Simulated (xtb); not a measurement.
xtb input:

```bash
xtb mol.xyz --gfn 2 --sp --chrg 1 --uhf 1
```
mol.xyz:
```
5

C      0.01220741    -0.07367186    -1.09843497
Cl    -0.00676974     0.02757824     0.64005061
H     -0.00895604     1.00453448    -1.40635815
H      0.96129142    -0.49472735    -1.43294956
H     -0.91049423    -0.53660614    -1.45094277
```

Q: What final total energy does it print?

A: -7.65205 Eh (GFN2-xTB).
